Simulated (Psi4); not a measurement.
**[P2H3]− (SMILES [PH-]P) at PBE/aug-cc-pVDZ**

Aim: the vertical ionisation energy of [P2H3]− at PBE/aug-cc-pVDZ, from 2 runs. 

Program for the calculation: Psi4 1.11.

## (1) The system as given

[P2H3]−: 5 atoms, total charge -1, spin state singlet. As SMILES, `[PH-]P`. Geometry: relaxed at GFN2-xTB. This is one conformer, not always the lowest.

Bond lengths: P1–P2 2.086 Å, P1–H3 1.369 Å, P2–H4 1.401 Å, P2–H5 1.400 Å. Angles: P1–P2–H4 101.9°, P1–P2–H5 101.8°, P2–P1–H3 90.4°, H4–P2–H5 88.6°.

## (2) A single-point energy at PBE/aug-cc-pVDZ

Contents of h3p2.dat:

```
memory 1600 mb

molecule system {
  -1 1
  P      0.790170    -1.109400     0.143810
  P     -0.477530     0.546260     0.076070
  H      0.279530    -1.462550     1.364400
  H     -0.983870     0.470170    -1.228180
  H      0.391690     1.555520    -0.356110
  symmetry c1
  no_reorient
  no_com
}

set {
  basis                aug-cc-pVDZ
  reference            rks
  puream               true
  e_convergence        1e-09
  d_convergence        1e-08
  scf_type             pk
  dft_radial_points    99
  dft_spherical_points 590
}

e_tot = energy("pbe")
print_variables()
```

The run is started by

```console
psi4 -n 1 h3p2.dat h3p2.out
```

h3p2.out:

```text
[...]
  Running in c1 symmetry.
[...]
  Nuclear repulsion =   83.733879812467507
[...]
  Multiplicity = 1
[...]
  Nalpha       = 17
  Nbeta        = 17
[...]
    Number of basis functions: 81
[...]
   @RKS iter   1:  -683.95066999656137    3.33750e-03   6.51067e-03 ADIIS/DIIS
[...]
   @RKS iter  13:  -684.19341939872538   -5.68434e-13   4.88632e-09 DIIS
[...]
    Orbital Energies [Eh]
    ---------------------
    Doubly Occupied:
       1A    -76.131108     2A    -76.075675     3A     -6.117672
       4A     -6.065185     5A     -4.335810     6A     -4.335085
       7A     -4.331396     8A     -4.284862     9A     -4.281815
      10A     -4.277488    11A     -0.419014    12A     -0.297982
      13A     -0.154226    14A     -0.109091    15A     -0.095953
      16A     -0.008590    17A      0.039293
[...]
  @RKS Final Energy:  -684.19341939872538
   => Energetics <=
    Nuclear Repulsion Energy =             83.7338798124675066
    One-Electron Energy =               -1119.6750270779159564
    Two-Electron Energy =                 399.2165308433898758
    DFT Exchange-Correlation Energy =     -47.4688029766666943
    Empirical Dispersion Energy =           0.0000000000000000
    VV10 Nonlocal Energy =                  0.0000000000000000
    Total Energy =                       -684.1934193987253821
[...]
 Multipole Moments:
 ------------------------------------------------------------------------------------
     Multipole            Electronic (a.u.)      Nuclear  (a.u.)        Total (a.u.)
 ------------------------------------------------------------------------------------
 L = 1.  Multiply by 2.5417464519 to convert [e a0] to [Debye]
 Dipole X            :         -8.9717539            8.2712368           -0.7005171
 Dipole Y            :         16.0410867          -14.8985252            1.1425615
 Dipole Z            :         -6.1481288            5.8171628           -0.3309660
 Magnitude           :                                                    1.3804744
[...]
```

It took 10 s on 1 thread of Intel Xeon 6975P-C (Granite Rapids), shared host; peak memory 1 GiB.

## (3) Doublet neutral P2H3: energy and forces at UPBE/aug-cc-pVDZ

Contents of job.json:

```json
{
 "schema_name": "qcschema_input",
 "schema_version": 1,
 "molecule": {
  "schema_name": "qcschema_molecule",
  "schema_version": 2,
  "symbols": ["P", "P", "H", "H", "H"],
  "geometry": [1.49320489, -2.09646216, 0.27176151, -0.90240092, 1.03228179, 0.14375147, 0.52823514, -2.76381894, 2.57834232, -1.85924484, 0.88849253, -2.32092383, 0.74018683, 2.93950678, -0.67295037],
  "molecular_charge": 0,
  "molecular_multiplicity": 2,
  "fix_symmetry": "c1"
 },
 "driver": "gradient",
 "model": {
  "method": "pbe",
  "basis": "aug-cc-pVDZ"
 },
 "keywords": {
  "reference": "uks",
  "puream": true,
  "e_convergence": 1e-09,
  "d_convergence": 1e-08,
  "scf_type": "pk",
  "dft_radial_points": 99,
  "dft_spherical_points": 590,
  "maxiter": 200,
  "scf_properties": ["MULLIKEN_CHARGES", "MAYER_INDICES", "WIBERG_LOWDIN_INDICES"]
 }
}
```

The run is started by

```console
psi4 --qcschema job.json -n 1 --memory 1600MB
```

stdout, cut to the lines that bear on the results:

```text
[...]
  Running in c1 symmetry.
[...]
  Nuclear repulsion =   83.733879900091779
[...]
  Multiplicity = 2
[...]
  Nalpha       = 17
  Nbeta        = 16
[...]
    Number of basis functions: 81
[...]
   @UKS iter   1:  -684.03219077143308   -7.81833e-02   4.40731e-03 DIIS/ADIIS
[...]
   @UKS iter  12:  -684.13067082193038   -2.38742e-12   9.21114e-09 DIIS
[...]
   @S^2 Observed:                7.541830063E-01
[...]
  @UKS Final Energy:  -684.13067082193038
   => Energetics <=
    Nuclear Repulsion Energy =             83.7338799000917788
    One-Electron Energy =               -1112.1667668998570662
    Two-Electron Energy =                 391.5662106364824240
    DFT Exchange-Correlation Energy =     -47.2639944586475522
    Empirical Dispersion Energy =           0.0000000000000000
    VV10 Nonlocal Energy =                  0.0000000000000000
    Total Energy =                       -684.1306708219303800
[...]
 Multipole Moments:
 ------------------------------------------------------------------------------------
     Multipole            Electronic (a.u.)      Nuclear  (a.u.)        Total (a.u.)
 ------------------------------------------------------------------------------------
 L = 1.  Multiply by 2.5417464519 to convert [e a0] to [Debye]
 Dipole X            :          0.7315169           -0.7209475            0.0105694
 Dipole Y            :         -1.2606165            1.2985836            0.0379671
 Dipole Z            :          0.4345122           -0.5070458           -0.0725336
 Magnitude           :                                                    0.0825490
[...]
  Mulliken Charges: (a.u.)
   Center  Symbol    Alpha    Beta     Spin     Total
       1     P     8.26576  7.13252  1.13324 -0.39829
       2     P     7.88568  7.98638 -0.10070 -0.87206
       3     H     0.19655  0.31994 -0.12338  0.48351
[...]
  -Total Gradient:
     Atom            X                  Y                   Z
    ------   -----------------  -----------------  -----------------
       1       -0.042006455982     0.026347765621     0.032389272453
       2        0.042651586364    -0.033629702537    -0.024989279364
       3        0.011021225638     0.012651853331    -0.032152802661
       4        0.005897891281     0.006598335401     0.019616731532
       5       -0.017564086015    -0.011968054257     0.005135782163
[...]
```

The result, in JSON:

```text
{
 "driver": "gradient",
 "model": {
  "method": "pbe",
  "basis": "aug-cc-pVDZ"
 },
 "success": true,
 "return_result": [-0.04200645598168101, 0.026347765620762076, 0.03238927245305434, 0.042651586363766994, -0.03362970253716854, -0.024989279363873684, 0.011021225637687967, 0.012651853330510568, -0.032152802661353175, 0.005897891281115342, 0.006598335401180849, 0.019616731532200005, -0.017564086014754537, -0.011968054257415095, 0.00513578216279835],
 "properties": {
  "calcinfo_nbasis": 81,
  "calcinfo_nmo": 81,
  "calcinfo_nalpha": 17,
  "calcinfo_nbeta": 16,
  "calcinfo_natom": 5,
  "nuclear_repulsion_energy": 83.73387990009178,
  "return_energy": -684.1306708219304,
  "return_gradient": [-0.04200645598168101, 0.026347765620762076, 0.03238927245305434, 0.042651586363766994, -0.03362970253716854, -0.024989279363873684, 0.011021225637687967, 0.012651853330510568, -0.032152802661353175, 0.005897891281115342, 0.006598335401180849, 0.019616731532200005, -0.017564086014754537, -0.011968054257415095, 0.00513578216279835],
  "scf_one_electron_energy": -1112.166766899857,
  "scf_two_electron_energy": 391.5662106364824,
  "scf_xc_energy": -47.26399445864755,
  "scf_dipole_moment": [0.010569403765627983, 0.03796709561702016, -0.07253361700995264],
  "scf_total_energy": -684.1306708219304,
  "scf_total_gradient": [-0.04200645598168101, 0.026347765620762076, 0.03238927245305434, 0.042651586363766994, -0.03362970253716854, -0.024989279363873684, 0.011021225637687967, 0.012651853330510568, -0.032152802661353175, 0.005897891281115342, 0.006598335401180849, 0.019616731532200005, -0.017564086014754537, -0.011968054257415095, 0.00513578216279835],
  "scf_iterations": 12
 }
}
```

It took 20 s on 1 thread of Intel Xeon 6975P-C (Granite Rapids), shared host; peak memory 1 GiB.

## (4) Results

Level: PBE/aug-cc-pVDZ.

```
                                                              quantity          value
                                         singlet [P2H3]−: total energy  -684.19342 Eh
                                          singlet [P2H3]−: HOMO energy        1.07 eV
                                          singlet [P2H3]−: LUMO energy        2.89 eV
singlet [P2H3]−: HOMO–LUMO gap (to an unbound level, set by the basis)        1.82 eV
                                    doublet neutral P2H3: total energy  -684.13067 Eh
                                   doublet neutral P2H3: dipole moment         0.21 D
              doublet neutral P2H3: HOMO energy (highest over α and β)       -5.81 eV
               doublet neutral P2H3: LUMO energy (lowest over α and β)       -4.54 eV
                                            doublet neutral P2H3: ⟨S²⟩          0.754
                        doublet neutral P2H3: largest force on an atom     3.074 eV/Å
                   vertical detachment energy (to the doublet neutral)       1.707 eV
```

**Reading.** The vertical ionisation energy comes to 1.71 eV (39 kcal/mol). −ε(HOMO) before ionisation, -1.07 eV, is 2.78 eV below this ionisation energy. The HOMO (singlet [P2H3]−) lies at positive energy, 1.07 eV, as semi-local functionals often give for anions; only total energies tell whether the electron is bound. Mulliken charges (doublet neutral P2H3) run from -0.87 on P2 to +0.48 on H3; in a basis this large or diffuse they mean little.
